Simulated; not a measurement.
A run for the program: R-PBE/def2-TZVPPD on CH4 (SMILES C) with ghost functions, monomers drawn apart or pushed together. Files ending in .json are basis or fitting sets from the Basis Set Exchange.

Input:
```yaml
crystal:
  periodic: [false, false, false]
  atoms:
    - {symbol: C, position_ang: [0.00921336, -0.06723437, 0.19097256]}
    - {symbol: H, position_ang: [-0.35869810, 0.61287556, 0.95730673]}
    - {symbol: H, position_ang: [-0.43650266, -1.05181114, 0.33060710]}
    - {symbol: H, position_ang: [-0.25914949, 0.31170942, -0.79431912]}
    - {symbol: H, position_ang: [1.09373677, -0.14630387, 0.26221970]}
basis:
  gaussian:
    orbitals: def2-TZVPPD.json
    ghost_atoms:
      - {symbol: C, position_ang: [0.12960631, -0.08811548, 3.73236023]}
      - {symbol: F, position_ang: [-0.51229394, 1.04689340, 3.24867386]}
      - {symbol: H, position_ang: [0.97880015, 0.22311763, 4.34198274]}
      - {symbol: H, position_ang: [-0.57729569, -0.66008672, 4.33468485]}
      - {symbol: H, position_ang: [0.47152335, -0.68377329, 2.88560410]}
hamiltonian:
  xc: {name: PBE}
scf: {lower_state_search: off}
```

Output:

```
WARN dft: RAYON_NUM_THREADS=1 ignored (pool sized by the plan → 1); use --threads N
Functional definition: PBE
these checks for a lower state are left out or cut short: stability, starts, cluster_reference, orbital_swaps, neighbouring_geometries, increment
integrals: 0.09 GiB planned
914 factors; their error is unknown
mean field: 0.92 GiB planned
mean field evaluation 1: about -1093.6218 eV, gradient 5.8e1 eV
mean field evaluation 2: about -1085.3625 eV, gradient 7.3e1 eV
mean field evaluation 4: about -1101.1067 eV, gradient 2.4e-1 eV
mean field evaluation 8: about -1101.0907 eV, gradient 4.4e-1 eV
mean field evaluation 16: about -1101.0909 eV, gradient 2.8e-6 eV
mean field -1101.09091630 eV, -40.4643448276 hartree, gradient 2.8e-6 eV, S^2 0.000000; 0 other end points of the search recorded, 0 dependent functions left out
reference -1101.09095047 eV, -40.4643460836 hartree; 5, 5 occupied and 228, 228 virtual orbitals, 914 factors
Total energy: -1101.09095047 eV, -40.4643460836 hartree
Checks for a lower state left out: stability, starts, cluster_reference, orbital_swaps, neighbouring_geometries, increment
```

Self-consistency was reached.

Cost: roughly 2.3 core-seconds.
